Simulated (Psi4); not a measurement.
# C2H8N2 (1,1-dimethylhydrazine) at revPBE/6-31G(d) (spherical functions)

What is the energy change on altering one bond length of C2H8N2 (1,1-dimethylhydrazine) at revPBE/6-31G* (spherical functions)? 

Program for the calculation: Psi4 1.11.

1 further run of the same task is left out (set aside as unsound or not needed).

### 1 The system as given

The species is C2H8N2 (12 atoms), meant as a singlet with charge 0. SMILES: `CN(C)N`. The shape is that of a PBE0-D4/def2-TZVP optimisation. This is a higher conformer, about 14 kJ/mol above the lowest found by a separate search.

Bond lengths: C1–N2 1.445 Å, N2–C3 1.445 Å, N2–N4 1.451 Å, C1–H5 1.093 Å, C1–H6 1.103 Å, C1–H7 1.091 Å, C3–H8 1.091 Å, C3–H9 1.093 Å, C3–H10 1.102 Å, N4–H11 1.018 Å, N4–H12 1.018 Å. Some angles: C1–N2–C3 110.4°, C1–N2–N4 106.9°, C3–N2–N4 106.9°, N2–C1–H5 109.8°, N2–C1–H6 112.4°, N2–C1–H7 109.0°, N2–C3–H8 108.9°, N2–C3–H9 109.8°, N2–C3–H10 112.4°, N2–N4–H11 105.1°.

### 2 Energy and gradient at revPBE/6-31G(d) (spherical functions)

The input, c2h8n2.dat:

```
memory 2200 MB

molecule geom {
  0 1
  C     -1.03878245     1.93899128    -1.11578879
  N      0.48072743    -0.28931707    -0.69284919
  C      1.78843680    -0.10986868     1.69710634
  N     -1.24999714    -2.40775675    -0.49644995
  H     -2.00059636     1.79567446    -2.93895876
  H     -2.47652388     2.21173546     0.36717379
  H      0.19581342     3.58927021    -1.17945366
  H      3.04351731     1.52555700     1.65243322
  H      2.95014594    -1.79365245     1.98802968
  H      0.47810071     0.07163952     3.30660498
  H     -2.04400337    -2.57080232    -2.24015694
  H     -0.12683842    -3.96145177    -0.34767181
  units bohr
  symmetry c1
}

set puream true
set e_convergence 1e-09
set d_convergence 1e-08
set scf_type pk
set dft_radial_points 99
set dft_spherical_points 590

result, w = gradient('revpbe/6-31G*', return_wfn=True)
```

Run with:

```sh
psi4 -n 1 c2h8n2.dat c2h8n2.out
```

c2h8n2.out:

```text
[...]
  Running in c1 symmetry.
[...]
  Nuclear repulsion =  139.605878201951867
[...]
  Multiplicity = 1
[...]
  Nalpha       = 17
  Nbeta        = 17
[...]
    Number of basis functions: 72
[...]
   @RKS iter   1:  -189.99285666492941   -5.72041e-02   1.24322e-02 ADIIS/DIIS
[...]
   @RKS iter  11:  -190.40856890091553   -6.22435e-12   6.81398e-09 DIIS
[...]
    Orbital Energies [Eh]
    ---------------------
    Doubly Occupied:
       1A    -14.017899     2A    -14.003964     3A     -9.905424
       4A     -9.905352     5A     -0.884430     6A     -0.723185
       7A     -0.635287     8A     -0.539240     9A     -0.441962
      10A     -0.428832    11A     -0.395483    12A     -0.355452
      13A     -0.331528    14A     -0.326108    15A     -0.313204
      16A     -0.254894    17A     -0.136789
[...]
  @RKS Final Energy:  -190.40856890091553
   => Energetics <=
    Nuclear Repulsion Energy =            139.6058782019518674
    One-Electron Energy =                -532.8958727851154435
    Two-Electron Energy =                 230.5188969043404654
    DFT Exchange-Correlation Energy =     -27.6374712220924437
    Empirical Dispersion Energy =           0.0000000000000000
    VV10 Nonlocal Energy =                  0.0000000000000000
    Total Energy =                       -190.4085689009155260
[...]
 Multipole Moments:
 ------------------------------------------------------------------------------------
     Multipole            Electronic (a.u.)      Nuclear  (a.u.)        Total (a.u.)
 ------------------------------------------------------------------------------------
 L = 1.  Multiply by 2.5417464519 to convert [e a0] to [Debye]
 Dipole X            :          0.0178134            0.1268754            0.1446888
 Dipole Y            :         -1.4957473            1.4212493           -0.0744980
 Dipole Z            :         -1.1052234            0.9019218           -0.2033015
 Magnitude           :                                                    0.2604157
[...]
  -Total Gradient:
     Atom            X                  Y                   Z
    ------   -----------------  -----------------  -----------------
       1        0.003188813334    -0.004427179566    -0.000618563772
       2       -0.014597070363    -0.000603009323     0.014265436102
       3       -0.001387948936    -0.001064423597    -0.005159812132
       4        0.017033345040     0.004152358848    -0.014209822859
       5        0.003878211158     0.000236120551     0.007282341332
       6        0.006628385986    -0.002385144700    -0.005106186963
       7       -0.004460525918    -0.006363975876     0.000524692633
       8       -0.005007564001    -0.005958688881    -0.000001522432
       9       -0.004840032200     0.006546352350    -0.001394147184
      10        0.004033707747    -0.000498642563    -0.007689581904
      11        0.003104038490     0.001309452953     0.011330701544
      12       -0.007574138197     0.009055464314     0.000776278005
[...]
```

Wall time 34 s (1 thread of Intel Xeon Platinum 8259CL at 2.50GHz (Skylake/Cascade Lake), shared host); peak memory 1.6 GiB.

### 3 The distorted shape at the same level

The input, c2h8n2.xyz:

```xyz
12
C2H8N2
C      0.061083     1.117081     0.567322
N      0.865173    -0.062089     0.791132
C      1.557183     0.032871     2.055842
N     -0.050687    -1.183119     0.895062
H     -1.058670     0.950230    -1.555230
H     -0.699737     1.261411     1.352072
H      0.714403     1.990371     0.533632
H      2.221343     0.898301     2.032202
H      2.171933    -0.858149     2.209792
H      0.863783     0.128921     2.907552
H     -0.470857    -1.269399    -0.027668
H      0.543663    -2.005299     0.973792
```

The input, job.py:

```python
import psi4

psi4.set_memory('2200 MB')
psi4.set_num_threads(1)
psi4.set_output_file('run.log', False)

with open('c2h8n2.xyz') as f:
    atoms = ''.join(f.readlines()[2:])
geom = psi4.geometry('0 1\n' + atoms + 'symmetry c1')

psi4.set_options({
    'basis': '6-31G*',
    'reference': 'rks',
    'puream': True,
    'e_convergence': 1e-09,
    'd_convergence': 1e-08,
    'scf_type': 'pk',
    'dft_radial_points': 99,
    'dft_spherical_points': 590,
})

E, wfn = psi4.gradient('revpbe', return_wfn=True)
psi4.oeprop(wfn, 'QUADRUPOLE', 'DIPOLE', 'LOWDIN_CHARGES', title='REVPBE')
print('gradient / Eh bohr^-1')
print(E.np.round(6))
print(f'energy = {wfn.energy():.10f} Eh')
```

Run with:

```sh
python job.py
```

run.log:

```text
[...]
  Running in c1 symmetry.
[...]
  Nuclear repulsion =  136.414986634681895
[...]
  Multiplicity = 1
[...]
  Nalpha       = 17
  Nbeta        = 17
[...]
    Number of basis functions: 72
[...]
   @RKS iter   1:  -189.56404154933270    1.51628e-01   1.40862e-02 ADIIS/DIIS
[...]
   @RKS iter  15:  -190.25695275895600   -8.15703e-12   6.70703e-09 DIIS
[...]
    Orbital Energies [Eh]
    ---------------------
    Doubly Occupied:
       1A    -14.060028     2A    -14.024563     3A     -9.956707
       4A     -9.935454     5A     -0.910834     6A     -0.745278
       7A     -0.644576     8A     -0.549775     9A     -0.460413
      10A     -0.448415    11A     -0.401300    12A     -0.377011
      13A     -0.352618    14A     -0.344239    15A     -0.283059
      16A     -0.210402    17A     -0.166379
[...]
  @RKS Final Energy:  -190.25695275895600
   => Energetics <=
    Nuclear Repulsion Energy =            136.4149866346818953
    One-Electron Energy =                -525.8045161584534526
    Two-Electron Energy =                 226.5663028017011698
    DFT Exchange-Correlation Energy =     -27.4337260368856271
    Empirical Dispersion Energy =           0.0000000000000000
    VV10 Nonlocal Energy =                  0.0000000000000000
    Total Energy =                       -190.2569527589560039
[...]
  -Total Gradient:
     Atom            X                  Y                   Z
    ------   -----------------  -----------------  -----------------
       1       -0.012870306169     0.012904610359     0.000516177125
       2        0.030643461969    -0.012783072730     0.023320722659
       3       -0.012372700165    -0.005812826578    -0.009632969351
       4        0.006765519263     0.001100982305    -0.008149746648
       5       -0.018510370236    -0.001738004758    -0.035404658191
       6        0.017108315475     0.004644564356     0.014475061628
       7       -0.001636576722    -0.005047644111     0.011130952740
       8       -0.005401756690    -0.005697436396    -0.000543498124
       9       -0.005058245194     0.006648404943    -0.000623752491
      10        0.003267481393    -0.000049737507    -0.004215225908
      11        0.005706038143    -0.003466734045     0.011169727111
      12       -0.007640740754     0.009298640984    -0.002041961989
[...]
 Multipole Moments:
 ------------------------------------------------------------------------------------
     Multipole            Electronic (a.u.)      Nuclear  (a.u.)        Total (a.u.)
 ------------------------------------------------------------------------------------
 L = 1.  Multiply by 2.5417464519 to convert [e a0] to [Debye]
 Dipole X            :          1.0769666           -0.3689198            0.7080468
 Dipole Y            :         -1.7291537            1.3473723           -0.3817814
 Dipole Z            :          0.7865736           -0.0378847            0.7486889
 Magnitude           :                                                    1.0989188
 L = 2.  Multiply by 1.3450342976 to convert [e a0^2] to [Debye ang]
 Quadrupole XX       :        -98.4377524           76.6177087          -21.8200437
 Quadrupole XY       :         -0.9909483            1.6328580            0.6419097
[...]
```

On the terminal:

```text
gradient / Eh bohr^-1
[[-1.2870e-02  1.2905e-02  5.1600e-04]
 [ 3.0643e-02 -1.2783e-02  2.3321e-02]
 [-1.2373e-02 -5.8130e-03 -9.6330e-03]
 [ 6.7660e-03  1.1010e-03 -8.1500e-03]
 [-1.8510e-02 -1.7380e-03 -3.5405e-02]
 [ 1.7108e-02  4.6450e-03  1.4475e-02]
 [-1.6370e-03 -5.0480e-03  1.1131e-02]
 [-5.4020e-03 -5.6970e-03 -5.4300e-04]
 [-5.0580e-03  6.6480e-03 -6.2400e-04]
 [ 3.2670e-03 -5.0000e-05 -4.2150e-03]
 [ 5.7060e-03 -3.4670e-03  1.1170e-02]
 [-7.6410e-03  9.2990e-03 -2.0420e-03]]
energy = -190.2569527590 Eh
```

Wall time 37 s (1 thread of Intel Xeon Platinum 8259CL at 2.50GHz (Skylake/Cascade Lake), shared host); peak memory 1.5 GiB.

### 4 Summary of results

Level: revPBE/6-31G* (spherical functions).

```
                                                         quantity          value
                                        first shape: total energy  -190.40857 Eh
                                       first shape: dipole moment         0.66 D
                                         first shape: HOMO energy       -3.72 eV
                                         first shape: LUMO energy        1.62 eV
                                       first shape: HOMO–LUMO gap        5.34 eV
                            first shape: largest force on an atom     1.160 eV/Å
                                    distorted shape: total energy  -190.25695 Eh
                                   distorted shape: dipole moment         2.79 D
                                     distorted shape: HOMO energy       -4.53 eV
                                     distorted shape: LUMO energy       -3.04 eV
                                   distorted shape: HOMO–LUMO gap        1.48 eV
                        distorted shape: largest force on an atom     2.086 eV/Å
energy change with the C1–H5 bond stretched from 1.093 to 2.406 Å       4.126 eV
```

**Reading.** One bond (distorted shape) is far stretched, which a spin-restricted single reference describes badly; a broken-symmetry solution may lie lower. With the C1–H5 bond stretched from 1.093 to 2.406 Å the energy rises by 4.13 eV (95 kcal/mol). The first shape isn't relaxed at this level, so the change isn't measured from a minimum. A restricted reference can't describe the breaking bond well at this length. The largest force (first shape) is 1.16 eV/Å: the shape isn't a stationary point for this species at this level.
